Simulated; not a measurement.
C$_{2}$H$_{3}$O$_{2}$, charge -1, singlet, at the geometry of the source list (a gas-phase anion, which may not be bound at this level). Base run: R2SCAN/cc-pVDZ.

The program was given this input:
Input:
```yaml
crystal:
  periodic: [false, false, false]
  atoms:
    - {symbol: C, position_ang: [-1.05528800, -0.06733800, 0.00000000]}
    - {symbol: O, position_ang: [-0.83509800, -1.26168100, 0.00000000]}
    - {symbol: O, position_ang: [-0.12407900, 0.90336900, 0.00000000]}
    - {symbol: H, position_ang: [-2.05243900, 0.39112600, 0.00000000]}
    - {symbol: C, position_ang: [1.23282000, 0.41381500, 0.00000000]}
    - {symbol: H, position_ang: [1.41704200, -0.18964400, 0.88939700]}
    - {symbol: H, position_ang: [1.41704200, -0.18964400, -0.88939700]}
basis:
  gaussian:
    orbitals: cc-pVDZ
hamiltonian:
  xc: r2scan
total_charge: -1
```

Each row names what was changed in the base input (with any setting that the change needs).

```json
[
 {"change": "base", "E (Eh)": "-228.27379"},
 {"change": "functional = pbe", "E (Eh)": "[?]"},
 {"change": "functional = wB97X", "E (Eh)": "[?]"},
 {"change": "functional = BHLYP", "E (Eh)": "-228.26032"},
 {"change": "functional = blyp; dispersion = d3bjatm", "E (Eh)": "-228.33815"},
 {"change": "functional = hf", "E (Eh)": "-227.10978"},
 {"change": "functional = SVWN5", "E (Eh)": "-226.60094"},
 {"change": "functional = pbe0", "E (Eh)": "[?]"},
 {"change": "functional = hse06", "E (Eh)": "-228.12742"},
 {"change": "functional = pbe; dispersion = d3bj", "E (Eh)": "-228.13930"},
 {"change": "functional = B2PLYP", "E (Eh)": "[?]"},
 {"change": "functional = b3lyp", "E (Eh)": "-228.39089"},
 {"change": "functional = PBE0-DH", "E (Eh)": "-228.11396"}
]
```

### Question
Fill in the missing entries.

### Answer

- functional = pbe, E (Eh): -228.13560
- functional = wB97X, E (Eh): -228.33075
- functional = pbe0, E (Eh): -228.13809
- functional = B2PLYP, E (Eh): -228.17478

Absolute energies of different levels of theory aren't comparable as measures of quality.

A gas-phase anion may not be bound at this level; its values then depend on the basis.
